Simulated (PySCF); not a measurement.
Several orderings of computed values.

Species are written as SMILES; each is one conformer at its optimised geometry, gas phase, non-relativistic unless stated; the electronic structure was computed with PySCF and density fitting.

Dipoles, sizes and rotational constants follow the conformer. The torsions of the flexible species, by atom-mapped SMILES:
- `[CH2:1]=[C:2](/[CH:3]=[CH:4]\[C:5]#[N:6])[SiH2:7][F:8]`: C1–C2–C3–C4 180°, C1–C2–Si7–F8 0°
- `[CH3:1][C:2]#[C:3][Si@@H:4]([C:5]#[N:6])[CH2:7][F:8]`: C3–Si4–C7–F8 68°
- `[CH:1]#[C:2][C:3]([CH3:4])([C:5]#[CH:6])[SiH2:7][CH3:8]`: C2–C3–Si7–C8 59°
- `[NH2:1][PH2:2]`: H–N1–P2–H -65°, H–N1–P2–H 27°
- `[F:1][C:2]([F:3])([F:4])[C:5]([F:6])([F:7])[C:8]([F:9])([F:10])[Cl:11]`: F1–C2–C5–F6 58°, C2–C5–C8–F9 -59°
- `[OH:1][CH2:2][C:3]([F:4])([F:5])[F:6]`: O1–C2–C3–F4 57°, H–O1–C2–C3 -59°
- `[CH3:1][C:2]#[C:3][C@H:4]([C:5]#[N:6])[SiH2:7][F:8]`: C3–C4–Si7–F8 -65°
- `[CH:1]#[C:2][SiH2:3][C@:4]([CH3:5])([F:6])[C:7]#[N:8]`: C2–Si3–C4–C5 -59°

The conformers of `N#CC1=CC[SiH2][C@H]1F` and `O=[S@]1[C@H]2CC[C@@H]1CC2` aren't listed.

(1) Rank by lowest singlet excitation, highest first (TDDFT B3LYP/def2-SVPD at GFN2-xTB geometries).
A. `C#CC(C)(C#C)[SiH2]C`
B. `CC#C[Si@@H](C#N)CF`
C. `F[C@@H]1[SiH2]CC=C1C#N`
D. `N#C/C=C\C([SiH2]F)=C`

(2) Rank by static isotropic polarisability, highest first (B3LYP/def2-SVPD at GFN2-xTB geometries).
A. `[SiH]Cl` (ClHSi) [singlet]
B. `C=C(/C=C\C#N)[SiH2]F` (C5H6FNSi)
C. `ClC(C(F)(C(F)(F)F)F)(F)F` (C3ClF7)
D. `CC#C[Si@@H](C#N)CF` (C5H6FNSi)
E. `NP` (H4NP)
F. `C([C@@H]1[SiH2]/C(=C\F)C1)#N` (C5H6FNSi)
G. `C#CC(C)(C#C)[SiH2]C` (C7H10Si)

(3) Give the two extremes of that set as polarisability volumes in Å³.

(4) Rank by smallest rotational constant, lowest first (GFN2-xTB).
A. `C=C(/C=C\C#N)[SiH2]F`
B. `OCC(F)(F)F`
C. `CC#C[C@H](C#N)[SiH2]F`
D. `C#CC(C)(C#C)[SiH2]C`
E. `FC(F)(F)C(F)(F)C(F)(F)Cl`
F. `[SiH]Cl` [singlet]

(5) Rank by HOMO energy, lowest first (B3LYP/def2-SVPD at GFN2-xTB geometries).
A. `C=C(/C=C\C#N)[SiH2]F`
B. `FC(F)(F)C(F)(F)C(F)(F)Cl`
C. `CC#C[Si@@H](C#N)CF`
D. `C#C[SiH2][C@](C)(F)C#N`
E. `N#C[C@H]1C/C(=C/F)[SiH2]1`
F. `[SiH]Cl` [singlet]
G. `C[SiH2]C(C)(C#C)C#C`
H. `O=[S@]1[C@H]2CC[C@@H]1CC2`

(6) Give the two extremes of that set in hartree.

(7) Rank by electronic spatial extent ⟨r²⟩ about the centre of nuclear charge, highest first (B3LYP/def2-SVPD at GFN2-xTB geometries).
A. `C#CC(C)(C#C)[SiH2]C`
B. `C#C[SiH2][C@](C)(F)C#N`
C. `FC(F)(F)C(F)(F)C(F)(F)Cl`
D. `CC#C[C@H](C#N)[SiH2]F`
E. `C=C(/C=C\C#N)[SiH2]F`

(8) Rank by dipole moment, highest first (B3LYP/def2-SVPD at GFN2-xTB geometries).
A. `PN` (H4NP)
B. `CC#C[C@H](C#N)[SiH2]F` (C5H6FNSi)
C. `N#C[Si@H](C#CC)CF` (C5H6FNSi)
D. `FC(F)(F)C(F)(F)C(F)(F)Cl` (C3ClF7)
E. `C=C(/C=C\C#N)[SiH2]F` (C5H6FNSi)
F. `Cl[SiH]` (ClHSi) [singlet]
G. `C#C[SiH2][C@](C#N)(C)F` (C5H6FNSi)

Results:

(1) A (6.05 eV), B (5.75 eV), C (5.55 eV), D (5.00 eV).

(2) G (106.2 au), B (92.7 au), D (90.1 au), F (88.1 au), C (58.1 au), A (45.5 au), E (36.6 au).

(3) `NP` (phosphanamine): 5.42 Å³; `C#CC(C)(C#C)[SiH2]C`: 15.74 Å³.

(4) E (0.698 GHz), C (0.767 GHz), A (0.880 GHz), D (1.280 GHz), B (2.780 GHz), F (7.210 GHz).

(5) B (-9.97 eV), D (-8.35 eV), C (-8.02 eV), E (-7.61 eV), A (-7.47 eV), G (-7.09 eV), F (-6.76 eV), H (-6.49 eV).

(6) `FC(F)(F)C(F)(F)C(F)(F)Cl`: -0.366 Eh; `O=[S@]1[C@H]2CC[C@@H]1CC2`: -0.239 Eh.

(7) C (1610 bohr²), D (1443 bohr²), E (1225 bohr²), A (1199 bohr²), B (1167 bohr²).

(8) E (4.32 D), G (3.95 D), C (3.37 D), B (2.76 D), A (1.56 D), F (1.00 D), D (0.50 D).

Time and hardware: 12 timed runs behind this (inputs of 3 to 18 atoms) needed 1.1 to 92 s of wall time each (median 68 s), on one thread of Arm Neoverse N1 (where recorded). Some hosts were shared with other jobs.
